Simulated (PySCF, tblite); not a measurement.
# SiBH4−: diradical character

Wanted: diradical character for SiBH4− (`[BH-][SiH3]`).

Computed with tblite 0.8.0 and PySCF 2.14.0 and routines of our own; the level stands in each step. Atoms count from 0.

### 1 The system as given

6 atoms, charge -1, high-spin multiplicity 3; geometry from: distance geometry.

### 2 Optimising the geometry with GFN2-xTB, multiplicity 3

What the job is given:

```
{"job": {"kind": "relax", "method": "GFN2-xTB"}, "charge": -1, "multiplicity": 3}
B      1.312200    -0.655000    -0.332500
Si    -0.512100    -0.010000     0.002100
H      2.023000     0.215900     0.088100
H     -0.795700    -0.252500     1.413500
H     -1.479000    -0.719700    -0.858900
H     -0.548400     1.421300    -0.312400
```

On the command line:

```
OMP_NUM_THREADS=1 python exch_run.py task.json out
```

The driver reads the jobs from task.json and runs them one after another.

The log of the run:

```text
step      E/eV     max force
  0    -135.70015    4.236
  1    -136.02384    2.506
  2    -136.14114    3.021
  3    -136.23047    0.887
  4    -136.29312    0.841
  5    -136.40297    0.823
  6    -136.43335    0.766
  7    -136.46944    0.516
  8    -136.49941    0.659
  9    -136.54238    0.816
 10    -136.56958    0.773
 11    -136.59465    0.535
 12    -136.61620    0.498
 13    -136.63338    0.424
 14    -136.65025    0.302
 15    -136.65991    0.395
 16    -136.66963    0.405
 17    -136.67582    0.212
 18    -136.67782    0.113
 19    -136.67907    0.126
 20    -136.67965    0.092
 21    -136.68010    0.062
 22    -136.68058    0.083
 23    -136.68093    0.067
 24    -136.68112    0.054
 25    -136.68126    0.040
 26    -136.68139    0.049
 27    -136.68150    0.046
 28    -136.68156    0.025
 29    -136.68158    0.011
```

The steps of the relaxation:

```tsv
step	energy from step 0 (eV)	largest force (eV/Å)
0	0.0000	4.2359
1	-0.3237	2.5056
2	-0.4410	3.0214
3	-0.5303	0.8873
4	-0.5930	0.8413
5	-0.7028	0.8228
6	-0.7332	0.7663
7	-0.7693	0.5162
8	-0.7993	0.6593
9	-0.8422	0.8163
10	-0.8694	0.7732
11	-0.8945	0.5350
12	-0.9160	0.4978
13	-0.9332	0.4240
14	-0.9501	0.3019
15	-0.9598	0.3949
16	-0.9695	0.4055
17	-0.9757	0.2120
18	-0.9777	0.1132
19	-0.9789	0.1264
20	-0.9795	0.0924
21	-0.9800	0.0618
22	-0.9804	0.0829
23	-0.9808	0.0666
24	-0.9810	0.0544
25	-0.9811	0.0396
26	-0.9812	0.0495
27	-0.9813	0.0463
28	-0.9814	0.0246
29	-0.9814	0.0111
```

Distances of close pairs at the start and the end, largest changes first:

```tsv
bond	before (Å)	after (Å)	change (Å)
Si1–H3	1.460	1.584	+0.124
B0–Si1	1.964	1.840	-0.124
Si1–H5	1.466	1.580	+0.114
Si1–H4	1.476	1.571	+0.095
B0–H2	1.200	1.186	-0.014
```

The final coordinates are the input of the step that follows.

### 3 Optimising the geometry at PBE0-D3(BJ)/def2-SVP, multiplicity 3

What the job is given:

```
{"job": {"kind": "geom", "xc": "PBE0", "basis": "def2-SVP", "d3": "d3bj", "grid": 1, "mult": 3}, "charge": -1, "multiplicity": 3}
B      1.384108    -0.360553    -0.248573
Si    -0.394166     0.035583     0.009664
H      2.549201    -0.201862    -0.092625
H     -1.114009    -0.157202     1.407052
H     -1.422722    -0.781619    -0.852650
H     -0.996166     1.469634    -0.266117
```

The log of the run:

```text
step   0  E = -316.37933879  max force = 0.050491
step   1  E = -316.38330799  max force = 0.009799
step   2  E = -316.38377334  max force = 0.002873
step   3  E = -316.38408344  max force = 0.004224
step   4  E = -316.38434545  max force = 0.005607
step   5  E = -316.38445809  max force = 0.002941
step   6  E = -316.38449363  max force = 0.000128
step   7  E = -316.38449431  max force = 0.000119
optimisation converged
```

Run time: 7.5 s. Hardware: 1 thread of Intel Xeon Platinum 8488C, shared host; peak memory 0.24 GiB.

Step by step:

```tsv
step	energy from step 0 (eV)	largest force component (eV/Å)
0	0.0000	2.5964
1	-0.1080	0.5039
2	-0.1207	0.1477
3	-0.1291	0.2172
4	-0.1362	0.2883
5	-0.1393	0.1512
6	-0.1403	0.0066
7	-0.1403	0.0061
```

Close pairs (by a distance rule), those that changed most:

```tsv
bond	before (Å)	after (Å)	change (Å)
B0–Si1	1.840	1.937	+0.097
Si1–H4	1.571	1.524	-0.047
Si1–H3	1.584	1.538	-0.045
Si1–H5	1.580	1.538	-0.042
B0–H2	1.186	1.218	+0.032
```

The end geometry stands in the next job.

```tsv
at the end point	value
⟨S²⟩	2.008
```

### 4 Optimising the geometry at PBE0-D3(BJ)/def2-SVP, multiplicity 1 (broken symmetry allowed)

What the job is given:

```
{"job": {"kind": "geom", "xc": "PBE0", "basis": "def2-SVP", "d3": "d3bj", "grid": 1, "mult": 1, "from_first": true, "bs": true}, "charge": -1, "multiplicity": 1}
B      1.396717    -0.453281    -0.330480
Si    -0.453099     0.021249    -0.004405
H      2.507418    -0.086047     0.008733
H     -1.056312    -0.166455     1.398103
H     -1.456875    -0.768328    -0.836684
H     -0.931603     1.456844    -0.278516
```

The log of the run:

```text
step   0  E = -316.37045077  max force = 0.002526
step   1  E = -316.37053727  max force = 0.001826
step   2  E = -316.37066694  max force = 0.000528
step   3  E = -316.37067771  max force = 0.000264
optimisation converged
```

Run time: 4 s. Hardware: 1 thread of Intel Xeon Platinum 8488C, shared host; peak memory 0.25 GiB.

Step by step:

```tsv
step	energy from step 0 (eV)	largest force component (eV/Å)
0	0.0000	0.1299
1	-0.0024	0.0939
2	-0.0059	0.0272
3	-0.0062	0.0136
```

Close pairs (by a distance rule), those that changed most:

```tsv
bond	before (Å)	after (Å)	change (Å)
B0–Si1	1.937	1.925	-0.013
B0–H2	1.218	1.214	-0.004
Si1–H3	1.538	1.540	+0.002
Si1–H5	1.538	1.540	+0.002
Si1–H4	1.524	1.526	+0.001
```

Where it ended (Å):

```
B     1.3947   -0.4085   -0.2958
Si   -0.4563    0.0278   -0.0008
H     2.5434   -0.1290   -0.0193
H    -1.0762   -0.1644    1.3962
H    -1.4405   -0.7782   -0.8428
H    -0.9590    1.4563   -0.2807
```

```tsv
at the end point	value
point group (found at 0.08 Å tolerance)	Cs
⟨S²⟩	1.004
```

### 5 Diradical character: CASSCF and SC-NEVPT2/def2-TZVP (2,2), geometry of multiplicity 3

What the job is given:

```
{"job": {"kind": "cas", "basis": "def2-TZVP", "active": "magnetic"}, "charge": -1, "high_spin_multiplicity": 3}
B      1.396717    -0.453281    -0.330480
Si    -0.453099     0.021249    -0.004405
H      2.507418    -0.086047     0.008733
H     -1.056312    -0.166455     1.398103
H     -1.456875    -0.768328    -0.836684
H     -0.931603     1.456844    -0.278516
```

With the program's defaults for keys left out, this is: CASSCF and SC-NEVPT2/def2-TZVP spin states, gas phase.

The log of the run:

```text
start orbitals: natural orbitals of the high-spin HF determinant (converged)
active space: 2 electrons in 2 orbitals, 11 closed; orbitals optimised for multiplicities 3 1
macro   0  E = -315.8501567757  dE =  0.000e+00  |g| = 1.107e-01
macro   1  E = -315.8532803839  dE = -3.124e-03  |g| = 3.610e-02
macro   2  E = -315.8537634566  dE = -4.831e-04  |g| = 1.251e-02
macro   3  E = -315.8537969363  dE = -3.348e-05  |g| = 4.434e-03
macro   4  E = -315.8538040901  dE = -7.154e-06  |g| = 1.206e-03
macro   5  E = -315.8538047916  dE = -7.015e-07  |g| = 6.688e-04
macro   6  E = -315.8538050014  dE = -2.098e-07  |g| = 2.607e-04
macro   7  E = -315.8538050377  dE = -3.625e-08  |g| = 1.392e-04
CASSCF converged, mean energy = -315.8538050377
2S+1 = 3  root 0  E(CAS) = -315.86824694  E(NEVPT2) = -316.08594811  occupations 1.000 1.000
2S+1 = 1  root 0  E(CAS) = -315.83936314  E(NEVPT2) = -316.06192407  occupations 1.597 0.403
2S+1 = 1  root 1  E(CAS) = -315.81246391  E(NEVPT2) = -316.05387439  occupations 1.027 0.973
2S+1 = 1  root 2  E(CAS) = -315.76983008  E(NEVPT2) = -316.01462377  occupations 1.597 0.403
D(spin-spin) = 0.2100 cm-1, E/D = 0.110
D(spin-orbit) = 0.0045 cm-1, D(total) = 0.2128 cm-1, E/D = 0.112
```

It took 1.4 s on 1 thread of Intel Xeon Platinum 8488C, shared host; peak memory 0.26 GiB.

From this job:

```tsv
quantity	value
J (CASSCF)	3170 cm⁻¹
J (NEVPT2)	2636 cm⁻¹
low less high spin (NEVPT2)	15.1 kcal/mol
diradical index y0	0.40
zero-field D	0.213 cm⁻¹
```

Mulliken spin populations of the high-spin state:

```tsv
atom	value (e)
B0	1.81
Si1	0.16
H2	0.00
H3	0.01
H4	0.00
H5	0.01
```

Orbitals, density, ELF and potential are computed afterwards from the orbital file.

The spin density lies nearest to B0 73 %; H2 12 %; Si1 7 %.

### 6 Diradical character: CASSCF and SC-NEVPT2/def2-TZVP (4,4), geometry of multiplicity 3

What the job is given:

```
{"job": {"kind": "cas", "basis": "def2-TZVP", "active": "natural", "max": 4, "thr": 0.006, "orbitals": "high"}, "charge": -1, "high_spin_multiplicity": 3}
B      1.396717    -0.453281    -0.330480
Si    -0.453099     0.021249    -0.004405
H      2.507418    -0.086047     0.008733
H     -1.056312    -0.166455     1.398103
H     -1.456875    -0.768328    -0.836684
H     -0.931603     1.456844    -0.278516
```

Method: CASSCF and SC-NEVPT2/def2-TZVP spin states, gas phase.

The log of the run:

```text
start orbitals: natural orbitals of the high-spin HF determinant (converged)
active space: 4 electrons in 4 orbitals, 10 closed; orbitals optimised for multiplicities 3
macro   0  E = -315.8783879366  dE =  0.000e+00  |g| = 1.363e-02
macro   1  E = -315.8786349805  dE = -2.470e-04  |g| = 5.856e-03
macro   2  E = -315.8790147289  dE = -3.797e-04  |g| = 1.168e-02
macro   3  E = -315.8791455508  dE = -1.308e-04  |g| = 9.884e-03
macro   4  E = -315.8794453451  dE = -2.998e-04  |g| = 7.140e-03
macro   5  E = -315.8796338742  dE = -1.885e-04  |g| = 1.025e-02
macro   6  E = -315.8798861458  dE = -2.523e-04  |g| = 2.181e-02
macro   7  E = -315.8802028618  dE = -3.167e-04  |g| = 1.692e-02
macro   8  E = -315.8804668315  dE = -2.640e-04  |g| = 8.049e-03
macro   9  E = -315.8806028550  dE = -1.360e-04  |g| = 8.427e-03
macro  10  E = -315.8806299624  dE = -2.711e-05  |g| = 5.091e-03
macro  11  E = -315.8806413820  dE = -1.142e-05  |g| = 2.080e-03
macro  12  E = -315.8806450366  dE = -3.655e-06  |g| = 1.754e-03
macro  13  E = -315.8806469843  dE = -1.948e-06  |g| = 1.384e-03
macro  14  E = -315.8806493153  dE = -2.331e-06  |g| = 1.543e-03
macro  15  E = -315.8806506730  dE = -1.358e-06  |g| = 5.696e-04
macro  16  E = -315.8806526198  dE = -1.947e-06  |g| = 1.098e-03
macro  17  E = -315.8806534743  dE = -8.545e-07  |g| = 1.091e-03
macro  18  E = -315.8806549631  dE = -1.489e-06  |g| = 6.409e-04
macro  19  E = -315.8806560420  dE = -1.079e-06  |g| = 5.447e-04
macro  20  E = -315.8806573770  dE = -1.335e-06  |g| = 8.859e-04
macro  21  E = -315.8806586133  dE = -1.236e-06  |g| = 9.668e-04
macro  22  E = -315.8806596655  dE = -1.052e-06  |g| = 6.675e-04
macro  23  E = -315.8806602316  dE = -5.661e-07  |g| = 3.341e-04
macro  24  E = -315.8806604527  dE = -2.211e-07  |g| = 2.381e-04
macro  25  E = -315.8806605198  dE = -6.713e-08  |g| = 1.543e-04
CASSCF converged, mean energy = -315.8806605198
2S+1 = 3  root 0  E(CAS) = -315.88066052  E(NEVPT2) = -316.08249273  occupations 1.985 1.000 1.000 0.015
2S+1 = 3  root 1  E(CAS) = -315.58213347  E(NEVPT2) = -315.84952290  occupations 1.928 1.034 1.000 0.038
2S+1 = 1  root 0  E(CAS) = -315.83671651  E(NEVPT2) = -316.05465053  occupations 1.988 1.553 0.449 0.011
2S+1 = 1  root 1  E(CAS) = -315.82976185  E(NEVPT2) = -316.04893032  occupations 1.990 1.028 0.972 0.010
2S+1 = 1  root 2  E(CAS) = -315.79136636  E(NEVPT2) = -316.01233766  occupations 1.975 1.567 0.447 0.011
D(spin-spin) = 0.2483 cm-1, E/D = 0.070
D(spin-orbit) = 0.0047 cm-1, D(total) = 0.2510 cm-1, E/D = 0.070
```

Wall time 1.3 s (1 thread of Intel Xeon Platinum 8488C, shared host); peak memory 0.26 GiB.

J and the spin gap of this run are not to be taken as properties: the orbitals were optimised for multiplicity 3 alone, so the other state lies too high.

### 7 Diradical character: HF/def2-TZVP, geometry of multiplicity 3

What the job is given:

```
{"job": {"kind": "bs", "xc": "HF", "basis": "def2-TZVP", "rks": true, "grid": 1}, "charge": -1, "high_spin_multiplicity": 3}
B      1.396717    -0.453281    -0.330480
Si    -0.453099     0.021249    -0.004405
H      2.507418    -0.086047     0.008733
H     -1.056312    -0.166455     1.398103
H     -1.456875    -0.768328    -0.836684
H     -0.931603     1.456844    -0.278516
```

Method: HF/def2-TZVP high-spin, broken-symmetry and restricted single points, gas phase.

The log of the run:

```text
high-spin state, multiplicity 3
final grid: 44624 points
cycle   1  E = -315.8285040026  dE = -2.835e-01  |g| = 1.691e-01  |ddm| = 1.302e+00
cycle   2  E = -315.8664103552  dE = -3.791e-02  |g| = 6.336e-02  |ddm| = 2.842e-01
cycle   3  E = -315.8741540880  dE = -7.744e-03  |g| = 2.237e-02  |ddm| = 1.870e-01
cycle   4  E = -315.8750380120  dE = -8.839e-04  |g| = 1.034e-02  |ddm| = 5.032e-02
cycle   5  E = -315.8753389014  dE = -3.009e-04  |g| = 4.119e-03  |ddm| = 3.835e-02
cycle   6  E = -315.8753883529  dE = -4.945e-05  |g| = 1.617e-03  |ddm| = 1.534e-02
cycle   7  E = -315.8753961849  dE = -7.832e-06  |g| = 5.297e-04  |ddm| = 6.334e-03
cycle   8  E = -315.8753970274  dE = -8.425e-07  |g| = 1.449e-04  |ddm| = 2.214e-03
cycle   9  E = -315.8753970888  dE = -6.139e-08  |g| = 5.405e-05  |ddm| = 8.871e-04
cycle  10  E = -315.8753970980  dE = -9.241e-09  |g| = 1.869e-05  |ddm| = 3.058e-04
converged SCF energy = -315.8753970980

broken-symmetry state, M_S = 0, start: spins of the second site flipped
final grid: 21480 points
cycle   1  E = -315.8558174667  dE = -7.840e-03  |g| = 2.946e-02  |ddm| = 1.191e-01
cycle   2  E = -315.8571680505  dE = -1.351e-03  |g| = 1.298e-02  |ddm| = 4.917e-02
cycle   3  E = -315.8576710311  dE = -5.030e-04  |g| = 4.993e-03  |ddm| = 4.344e-02
cycle   4  E = -315.8577830294  dE = -1.120e-04  |g| = 2.889e-03  |ddm| = 1.643e-02
cycle   5  E = -315.8578409682  dE = -5.794e-05  |g| = 1.040e-03  |ddm| = 1.628e-02
cycle   6  E = -315.8578488147  dE = -7.847e-06  |g| = 3.931e-04  |ddm| = 5.563e-03
cycle   7  E = -315.8578497836  dE = -9.688e-07  |g| = 1.502e-04  |ddm| = 2.126e-03
cycle   8  E = -315.8578499175  dE = -1.339e-07  |g| = 6.455e-05  |ddm| = 8.088e-04
cycle   9  E = -315.8578499411  dE = -2.365e-08  |g| = 2.646e-05  |ddm| = 3.937e-04
cycle  10  E = -315.8578499447  dE = -3.625e-09  |g| = 1.908e-05  |ddm| = 1.259e-04
converged SCF energy = -315.8578499447

<S^2> high spin = 2.0190, broken symmetry = 0.9827
E(HS) - E(BS) = -3851.15 cm-1
J_noodleman = 3851.15 cm-1
J_unprojected = 1925.58 cm-1
J_yamaguchi = 3716.19 cm-1

restricted closed-shell singlet
final grid: 21480 points
cycle   1  E = -315.8266920337  dE = -1.107e-02  |g| = 4.214e-02  |ddm| = 3.185e-01
cycle   2  E = -315.8276928645  dE = -1.001e-03  |g| = 1.390e-02  |ddm| = 9.454e-02
cycle   3  E = -315.8279013555  dE = -2.085e-04  |g| = 7.307e-03  |ddm| = 5.406e-02
cycle   4  E = -315.8279656775  dE = -6.432e-05  |g| = 1.439e-03  |ddm| = 4.718e-02
cycle   5  E = -315.8279687599  dE = -3.082e-06  |g| = 3.553e-04  |ddm| = 1.484e-02
cycle   6  E = -315.8279689552  dE = -1.953e-07  |g| = 1.072e-04  |ddm| = 4.946e-03
cycle   7  E = -315.8279689750  dE = -1.972e-08  |g| = 2.972e-05  |ddm| = 1.859e-03
cycle   8  E = -315.8279689764  dE = -1.421e-09  |g| = 1.211e-05  |ddm| = 4.449e-04
converged SCF energy = -315.8279689764
```

Run time: 0.7 s. Hardware: 1 thread of Intel Xeon Platinum 8488C, shared host; peak memory 0.26 GiB.

From this job:

```tsv
quantity	value
J (Yamaguchi)	3716 cm⁻¹
low less high spin, projected	21.5 kcal/mol
closed shell less high spin (no spin gap: the broken-symmetry state lies far lower)	29.8 kcal/mol
```

(Part 1 of 4 ends here.)
